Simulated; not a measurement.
# Molecular dynamics of ClH5NSi

Input:

```yaml
crystal:
  periodic: [false, false, false]
  atoms:
    - { symbol: Si, position_ang: [-0.132291, -0.043697, 0.005968] }
    - { symbol: Cl, position_ang: [0.127877, -0.091921, 2.436275] }
    - { symbol: H, position_ang: [1.253059, 0.13238, -0.507451] }
    - { symbol: H, position_ang: [-0.994861, 1.142205, -0.246299] }
    - { symbol: "N", position_ang: [-0.834831, -1.401293, -0.791249] }
    - { symbol: H, position_ang: [-1.822711, -1.587001, -0.674579] }
    - { symbol: H, position_ang: [-0.311847, -2.265565, -0.849803] }
    - { symbol: H, position_ang: [0.333404, -0.01461, 3.913338] }
magnetization:
  spin_polarized: true
  initial_magnetization: 1
basis:
  gaussian: { orbitals: "6-31G*" }
hamiltonian:
  xc: pbe0
  dispersion: d4
md:
  timestep: 0.5
  n_steps: 200
  ensemble: nve
  temperature: 300.0
  initial_velocities: maxwell_boltzmann
  seed: 5581
```

Command:

```bash
$ dft run input.yaml --threads 1 --pin off --max-ram 2048MiB --backend cpu --events-out ev --progress --plain --runs-dir out
```

It starts at the highest image of a converged band, a first-order saddle point between two minima.

Output, in part (step lines, the closing report, with atoms numbered from 0):

```
md step     0: t =     0.00 fs  T =   300.0 K  F+E_penalty+E_count = -21960.03942809 eV  E_kin = 0.232668 eV  conserved = -21959.80676009 eV  (29 SCF iters)
md step     1: t =     0.50 fs  T =   297.3 K  F+E_penalty+E_count = -21960.03731873 eV  E_kin = 0.230597 eV  conserved = -21959.80672181 eV  (26 SCF iters)
md step     2: t =     1.00 fs  T =   290.0 K  F+E_penalty+E_count = -21960.03156571 eV  E_kin = 0.224937 eV  conserved = -21959.80662832 eV  (26 SCF iters)
md step     3: t =     1.50 fs  T =   279.9 K  F+E_penalty+E_count = -21960.02361183 eV  E_kin = 0.217096 eV  conserved = -21959.80651583 eV  (26 SCF iters)
md step     4: t =     2.00 fs  T =   269.2 K  F+E_penalty+E_count = -21960.01520059 eV  E_kin = 0.208774 eV  conserved = -21959.80642637 eV  (26 SCF iters)
md step     5: t =     2.50 fs  T =   259.6 K  F+E_penalty+E_count = -21960.00772745 eV  E_kin = 0.201340 eV  conserved = -21959.80638773 eV  (26 SCF iters)
md step     6: t =     3.00 fs  T =   252.0 K  F+E_penalty+E_count = -21960.00180828 eV  E_kin = 0.195408 eV  conserved = -21959.80640050 eV  (27 SCF iters)
md step     7: t =     3.50 fs  T =   246.0 K  F+E_penalty+E_count = -21959.99725804 eV  E_kin = 0.190816 eV  conserved = -21959.80644238 eV  (27 SCF iters)
[... lines left out ...]
Total energy: -21960.66723125 eV, -807.0396352734 hartree
Atom 0 at    -0.134426     0.015087     0.031358 Å, force     0.256441     0.141651     1.650228 eV/Å
Atom 1 at     0.245433    -0.162760     2.163179 Å, force    -0.337950     0.144845    -1.060580 eV/Å
Atom 2 at     1.199557     0.291412    -0.453236 Å, force     0.543774     0.167161    -0.414139 eV/Å
Atom 3 at    -1.123854     1.085225    -0.175177 Å, force    -0.012370     0.232528    -0.011288 eV/Å
Atom 4 at    -0.820856    -1.394297    -0.639390 Å, force    -1.246911    -0.062242     0.431961 eV/Å
Atom 5 at    -1.831196    -1.353340    -0.436372 Å, force     0.423136    -0.154615    -0.441515 eV/Å
Atom 6 at    -0.507593    -2.251306    -0.211752 Å, force     0.373861    -0.469326    -0.154615 eV/Å
Atom 7 at    -3.548870     0.391684     9.698543 Å, force     0.000020    -0.000003    -0.000051 eV/Å
Dipole moment:    -0.261302    -0.168040    -0.314388 e Å
```

The steps, from the saved trajectory:

| time (fs) | T (K) | potential energy less start (eV) | conserved less start (meV/atom) |
| --- | --- | --- | --- |
| 0 | 300 | 0.000 | 0.00 |
| 3 | 252 | 0.038 | 0.04 |
| 6 | 223 | 0.060 | 0.04 |
| 9 | 202 | 0.076 | 0.01 |
| 12 | 145 | 0.121 | 0.05 |
| 15 | 154 | 0.113 | 0.04 |
| 18 | 204 | 0.075 | 0.04 |
| 21 | 347 | -0.036 | 0.05 |
| 24 | 543 | -0.188 | 0.04 |
| 27 | 780 | -0.372 | 0.02 |
| 30 | 1017 | -0.556 | 0.01 |
| 33 | 1163 | -0.669 | 0.04 |
| 36 | 1304 | -0.779 | -0.01 |
| 39 | 1318 | -0.789 | 0.01 |
| 42 | 1192 | -0.691 | 0.00 |
| 45 | 940 | -0.496 | 0.00 |
| 48 | 673 | -0.289 | 0.07 |
| 51 | 628 | -0.254 | 0.05 |
| 54 | 754 | -0.352 | 0.03 |
| 57 | 993 | -0.537 | 0.01 |
| 60 | 1166 | -0.672 | 0.01 |
| 63 | 1199 | -0.697 | 0.00 |
| 66 | 1150 | -0.660 | 0.01 |
| 69 | 1016 | -0.555 | 0.05 |
| 72 | 898 | -0.463 | 0.01 |
| 75 | 732 | -0.334 | 0.04 |
| 78 | 625 | -0.251 | 0.06 |
| 81 | 629 | -0.255 | 0.01 |
| 84 | 628 | -0.254 | 0.05 |
| 87 | 714 | -0.320 | 0.03 |
| 90 | 807 | -0.393 | 0.02 |
| 93 | 897 | -0.463 | 0.02 |
| 96 | 980 | -0.527 | 0.03 |
| 99 | 1073 | -0.599 | 0.03 |

The run went to its last step. The conserved energy stayed within 0.072 meV per atom of its start (net change 0.021 meV per atom), so the integration is sound. The kinetic energy rose, since the run started high on the potential surface and went downhill. It ends in pieces (ClH4NSi + H), so much of that is their flight and rotation, not heat. A run of 0.1 ps of so small a system gives no equilibrium averages.

Between its relaxed ends the band would form Cl2–H8 and break Si1–Cl2. These pairs go: Cl2–H8 1.49 → 8.45 Å, Si1–Cl2 2.44 → 2.17 Å. In the last frame they stand as before the step (other bonds may differ from the relaxed reactants and products). It ends as ClH4NSi + H. Pairs count as bonded within 1.25 times the sum of covalent radii (0.12 Å more for H–H).

Last frame:

```xyz
8
Properties=species:S:1:pos:R:3
Si -0.134 0.015 0.031
Cl 0.245 -0.163 2.163
H 1.200 0.291 -0.453
H -1.124 1.085 -0.175
N -0.821 -1.394 -0.639
H -1.831 -1.353 -0.436
H -0.508 -2.251 -0.212
H -3.549 0.392 9.698
```

The run took 4.7 min on 1 thread of AMD EPYC 9R45 96-Core Processor (Zen 5), with other jobs on the host, peak memory 0.18 GiB.
